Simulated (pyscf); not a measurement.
`[Li][OH]` + `[CH2]=[CH2]` -> `[Li][O][CH2][CH3]` (addition across a multiple bond or ene-type step; singlet surface; H–O broken, C–O, C–H formed). Optimised with ωB97X-D3(BJ)/def2-SVP in PySCF. MP2 and CC: frozen core, UHF for open shells. ΔMP2 is the change of the MP2 total energy from the triple- to the quadruple-zeta basis. Energies in kJ/mol from the separated reactants.

```tsv
level	barrier	reaction energy
PBE/def2-TZVP	161.1	-77.6
r²SCAN/def2-TZVP	172.8	-81.9
B3LYP-D3(BJ)/def2-TZVP	[?]	-69.5
HF/def2-TZVP	252.3	-58.4
CCSD/def2-TZVPP	202.8	-67.2
CCSD(T)/def2-TZVPP	192.1	-67.5
CCSD(T)/def2-TZVPP + ΔMP2(QZVPP)	[?]	[?]
```

### Question
Complete the blanks.

### Answer

- B3LYP-D3(BJ)/def2-TZVP, barrier: 190.2
- CCSD(T)/def2-TZVPP + ΔMP2(QZVPP), barrier: 194.6
- CCSD(T)/def2-TZVPP + ΔMP2(QZVPP), reaction energy: -65.2

Of the functionals in the table, B3LYP-D3(BJ) is closest to CCSD(T)/def2-TZVPP + ΔMP2(QZVPP) in the barrier (4.4 kJ/mol apart) and PBE least close (33.5 kJ/mol); that level has limits of its own. One saddle was located; it need not be the lowest between these sides. The CCSD(T) − MP2 part came from the unnamed code, without density fitting, on the same reference. The frozen core covers only the 1s shells of C and O. Lithium's 1s shell is correlated in the MP2 and CC values, and def2-TZVPP isn't made for core correlation, which can shift differences.
